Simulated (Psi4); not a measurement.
# UB2PLYP/def2-TZVP (density fitting with def2-universal-jkfit, density fitting for correlation, sweep point 3) run of CH4NSi (SMILES C=N[SiH2])

Aim: the vertical ionisation energy of CH4NSi at UB2PLYP/def2-TZVP (density fitting with def2-universal-jkfit, density fitting for correlation, sweep point 3), from 2 runs. 

The calculation is run with Psi4 1.11.

8 further runs of the same task are left out: 6 that didn't finish, 2 set aside as unsound or not needed.

## 1. The system as given

CH4NSi has 7 atoms, charge 0, and is taken as a doublet. As SMILES, `C=N[SiH2]`. Geometry: relaxed at GFN2-xTB.

Bond lengths: C1–N2 1.298 Å, N2–Si3 1.642 Å, C1–H4 1.080 Å, C1–H5 1.083 Å, Si3–H6 1.458 Å, Si3–H7 1.446 Å. Angles: C1–N2–Si3 141.5°, N2–C1–H4 117.7°, N2–C1–H5 124.7°, N2–Si3–H6 133.0°, N2–Si3–H7 110.5°, H4–C1–H5 117.6°, H6–Si3–H7 116.5°.

## 2. A single-point energy at UB2PLYP/def2-TZVP (density fitting with def2-universal-jkfit, density fitting for correlation, sweep point 3)

Contents of ch4nsi.py:

```python
import psi4

psi4.set_memory('1600 MB')
psi4.set_num_threads(1)
psi4.core.set_output_file('run.log', False)

molecule = psi4.geometry("""
0 2
C     -1.243710    -0.210880    -0.669260
N     -0.016440    -0.432190    -0.308170
Si     1.178680     0.190460     0.630130
H     -1.697610    -0.908750    -1.356980
H     -1.844990     0.624540    -0.331550
H      1.258060     1.367600     1.486690
H      2.366000    -0.630770     0.549130
symmetry c1
""")

psi4.set_options({
    'basis': 'def2-TZVP',
    'reference': 'uks',
    'puream': True,
    'scf_type': 'df',
    'dft_radial_points': 99,
    'dft_spherical_points': 590,
    'num_frozen_docc': 7,
    'df_basis_scf': 'def2-universal-jkfit',
    'maxiter': 150,
})

E = psi4.energy("b2plyp")
print(f'b2plyp energy: {E:.10f} Eh')
for k, v in sorted(psi4.core.scalar_variables().items()):
    print(f'{k:45s} {v:18.10f}')
```

Run with:

```sh
python ch4nsi.py
```

run.log:

```text
[...]
  Running in c1 symmetry.
[...]
  Nuclear repulsion =   94.134155473035250
[...]
  Multiplicity = 2
[...]
  Nalpha       = 16
  Nbeta        = 15
[...]
    Number of basis functions: 123
[...]
   @DF-UKS iter   1:  -384.08398927230621   -3.81553e-01   5.97537e-03 ADIIS/DIIS
[...]
   @DF-UKS iter  10:  -384.36452124632268   -2.64136e-07   8.79793e-07 DIIS
[...]
   @S^2 Observed:                8.099277336E-01
[...]
    Orbital Energies [Eh]
    ---------------------
    Alpha Occupied:
       1A    -67.233250     2A    -14.828865     3A    -10.666126
       4A     -5.635270     5A     -3.896272     6A     -3.887437
       7A     -3.886850     8A     -1.009867     9A     -0.742588
      10A     -0.609468    11A     -0.538088    12A     -0.504028
      13A     -0.422941    14A     -0.408046    15A     -0.307503
      16A     -0.215677
    Alpha Virtual:
      17A      0.021580    18A      0.046515    19A      0.080068
      20A      0.119161    21A      0.143099    22A      0.162669
      23A      0.194761    24A      0.207075    25A      0.221465
[...]
  @DF-UKS Final Energy:  -384.36452124632268
   => Energetics <=
    Nuclear Repulsion Energy =             94.1341554730352499
    One-Electron Energy =                -715.7990846311855648
    Two-Electron Energy =                 253.8999901867571509
    DFT Exchange-Correlation Energy =     -16.5995822749294426
    Empirical Dispersion Energy =           0.0000000000000000
    VV10 Nonlocal Energy =                  0.0000000000000000
    Total Energy =                       -384.3645212463226812
[...]
 Multipole Moments:
 ------------------------------------------------------------------------------------
     Multipole            Electronic (a.u.)      Nuclear  (a.u.)        Total (a.u.)
 ------------------------------------------------------------------------------------
 L = 1.  Multiply by 2.5417464519 to convert [e a0] to [Debye]
 Dipole X            :          0.7610030           -1.0609931           -0.2999901
 Dipole Y            :         -0.2034975            0.6114941            0.4079965
 Dipole Z            :          0.1844186           -0.0257262            0.1586924
 Magnitude           :                                                    0.5306962
[...]
```

On the terminal:

```text
b2plyp energy: -384.5159697757 Eh
B2PLYP DOUBLE-HYBRID CORRECTION ENERGY             -0.1514485294
B2PLYP TOTAL ENERGY                              -384.5159697757
CURRENT ENERGY                                   -384.5159697757
CURRENT REFERENCE ENERGY                         -384.3645212463
DD SOLVATION ENERGY                                 0.0000000000
DFT FUNCTIONAL TOTAL ENERGY                      -384.3645212463
DFT TOTAL ENERGY                                 -384.5159697757
DFT VV10 ENERGY                                     0.0000000000
DFT XC ENERGY                                     -16.5995822749
DOUBLE-HYBRID CORRECTION ENERGY                    -0.1514485294
GRID ELECTRONS ALPHA                               15.9999998175
GRID ELECTRONS BETA                                14.9999998310
GRID ELECTRONS TOTAL                               30.9999996485
NUCLEAR REPULSION ENERGY                           94.1341554730
ONE-ELECTRON ENERGY                              -715.7990846312
PCM POLARIZATION ENERGY                             0.0000000000
PE ENERGY                                           0.0000000000
SCF ITERATION ENERGY                             -384.3645212463
SCF ITERATIONS                                     10.0000000000
SCF TOTAL ENERGY                                 -384.3645212463
TWO-ELECTRON ENERGY                               253.8999901868
XC GRID RADIAL POINTS                              99.0000000000
XC GRID SPHERICAL POINTS                          590.0000000000
XC GRID TOTAL POINTS                           391138.0000000000
```

Wall time 35 s (1 thread of Intel Xeon Platinum 8259CL at 2.50GHz (Skylake/Cascade Lake), shared host); peak memory 0.83 GiB.

## 3. The singlet cation at the same level

Contents of run.py:

```python
import psi4

psi4.set_memory(1600000000)
psi4.set_num_threads(1)
psi4.set_output_file('output.dat', False)

molecule = psi4.geometry("""
1 1
C     -1.243710    -0.210880    -0.669260
N     -0.016440    -0.432190    -0.308170
Si     1.178680     0.190460     0.630130
H     -1.697610    -0.908750    -1.356980
H     -1.844990     0.624540    -0.331550
H      1.258060     1.367600     1.486690
H      2.366000    -0.630770     0.549130
units angstrom
symmetry c1
""")

options = {'basis': 'def2-TZVP', 'puream': True, 'scf_type': 'df', 'dft_radial_points': 99, 'dft_spherical_points': 590, 'num_frozen_docc': 7, 'df_basis_scf': 'def2-universal-jkfit'}
psi4.set_options(options)

energy_value = psi4.energy("b2plyp")
print('E =', round(energy_value, 9))
```

Run with:

```sh
python run.py
```

output.dat:

```text
[...]
  Running in c1 symmetry.
[...]
  Nuclear repulsion =   94.134155473035250
[...]
  Multiplicity = 1
[...]
  Nalpha       = 15
  Nbeta        = 15
[...]
    Number of basis functions: 123
[...]
   @DF-RKS iter   1:  -383.98876789313664   -2.86332e-01   4.50138e-03 DIIS/ADIIS
[...]
   @DF-RKS iter   7:  -384.11189984226723   -2.56620e-07   6.88217e-07 DIIS
[...]
    Orbital Energies [Eh]
    ---------------------
    Doubly Occupied:
       1A    -67.522260     2A    -15.054858     3A    -10.923968
       4A     -5.918436     5A     -4.177111     6A     -4.169645
       7A     -4.168739     8A     -1.247773     9A     -0.969396
      10A     -0.838257    11A     -0.765487    12A     -0.738530
      13A     -0.656534    14A     -0.627778    15A     -0.534280
[...]
  @DF-RKS Final Energy:  -384.11189984226723
   => Energetics <=
    Nuclear Repulsion Energy =             94.1341554730352499
    One-Electron Energy =                -708.0608447180072744
    Two-Electron Energy =                 246.2860341373580866
    DFT Exchange-Correlation Energy =     -16.4712447346533040
    Empirical Dispersion Energy =           0.0000000000000000
    VV10 Nonlocal Energy =                  0.0000000000000000
    Total Energy =                       -384.1118998422672348
[...]
 Multipole Moments:
 ------------------------------------------------------------------------------------
     Multipole            Electronic (a.u.)      Nuclear  (a.u.)        Total (a.u.)
 ------------------------------------------------------------------------------------
 L = 1.  Multiply by 2.5417464519 to convert [e a0] to [Debye]
 Dipole X            :          0.9666959           -1.0609931           -0.0942972
 Dipole Y            :          0.0205737            0.6114941            0.6320678
 Dipole Z            :          0.4300929           -0.0257262            0.4043667
 Magnitude           :                                                    0.7562500
[...]
```

On the terminal:

```text
E = -384.256188607
```

It took 18 s on 1 thread of Intel Xeon Platinum 8259CL at 2.50GHz (Skylake/Cascade Lake), shared host; peak memory 0.83 GiB.

## 4. Summary of results

At UB2PLYP/def2-TZVP (density fitting with def2-universal-jkfit, density fitting for correlation, sweep point 3), 7 core orbitals frozen:

| quantity | value |
| --- | --- |
| doublet CH4NSi: total energy | -384.51597 Eh |
| doublet CH4NSi: HOMO energy (SCF part's orbitals) (highest over α and β) | -5.87 eV |
| doublet CH4NSi: LUMO energy (SCF part's orbitals) (lowest over α and β) | -0.78 eV |
| doublet CH4NSi: ⟨S²⟩ | 0.810 |
| singlet cation: total energy | -384.25619 Eh |
| singlet cation: HOMO energy (SCF part's orbitals) | -14.54 eV |
| singlet cation: LUMO energy (SCF part's orbitals) | -7.85 eV |
| singlet cation: HOMO–LUMO gap (SCF part's orbitals) | 6.69 eV |
| vertical ionisation energy (to the singlet cation) | 7.069 eV |

The vertical ionisation energy comes to 7.07 eV (682 kJ/mol). Only the singlet of the ionised species was computed; a triplet could lie lower.
